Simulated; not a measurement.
Someone proposes this structure and relaxes it. SiH3, start shape: T-shaped.

```xyz
4

Si    -0.3418     0.0000     0.0000
H     -0.3418     0.0000     1.3671
H     -0.3418     0.0000    -1.3671
H      1.0253     0.0000     0.0000
```
Charge 0, spin multiplicity 2.

**Question.** Where does a relaxation with frozen-core CCSD(T)/def2-TZVP, unrestricted take it?

**Answer.** After 7 energy evaluations the energy has fallen by 1.92 eV and the intended bonds are there, in a shape that is trigonal planar. The end point (D3h): first-order saddle, 763i cm⁻¹. The lowest imaginary mode moves mainly H2, H3, H4.
Pushed off the saddle, the structure relaxes by a further 0.232 eV and now the bonds are those of the previous point, in a shape that is pyramidal, angles summing to 334° (now against before: sorted bond angles differing by up to 9°). The end point (C3v): minimum.

Final distances Si1–H2 1.482 Å, Si1–H3 1.482 Å, Si1–H4 1.482 Å; angles at Si1 111, 111, 111°.

At the end point <S²> of the reference = 0.75. Bonds are judged by distance (1.2 times the sum of covalent radii, 1.32 for bridging hydrogen, 1.5 where pieces are held stiffly; atoms across a flat four-ring of two O, N, S or halogen bridges, and doubly bridged s-block atoms, are not joined).
